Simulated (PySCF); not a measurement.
Intended: CH4, charge -1, doublet, at the geometry of the source list (a state made from the parent by changing its charge; the spin is typed, not shown lowest) (in this run its highest filled SCF level lies above zero, so its values depend strongly on the basis, on diffuse functions most of all), MP2/pcseg-1 (PySCF).

PySCF was given this input:
```python
from pyscf import gto, scf, mp

mol = gto.Mole()
mol.atom = '''
C 
H  1 1.081399
H  1 1.081366 2 109.476304
H  1 1.081328 3 109.469059 2 -119.998803
H  1 1.081356 4 109.473244 3 119.996670
'''
mol.basis = 'pcseg-1'
mol.charge = -1
mol.spin = 2
mol.verbose = 4
mol.build()

mf = scf.UHF(mol)
mf.kernel()

pt = mp.MP2(mf)
pt.kernel()
print('E(MP2) = %.10f' % pt.e_tot)
```

The log (banner, timings and long lists left out):

```
Traceback (most recent call last):
  File "input.py", line 15, in <module>
  File "site-packages/pyscf/gto/mole.py", line 2604, in build
  File "site-packages/pyscf/gto/mole.py", line 2392, in nelec
RuntimeError: Electron number 11 and spin 2 are not consistent
Note mol.spin = 2S = Nalpha - Nbeta, not 2S+1
```

Problem. Diagnose this run.

Solution. spin was given the multiplicity 2S+1, but PySCF reads 2S. The program stops before any SCF cycle: `RuntimeError: Electron number 11 and spin 2 are not consistent`. Mend: spin=1.
```diff
 mol.charge = -1
-mol.spin = 2
+mol.spin = 1
 mol.build()
```
The mended run converges to -40.20163 Eh.
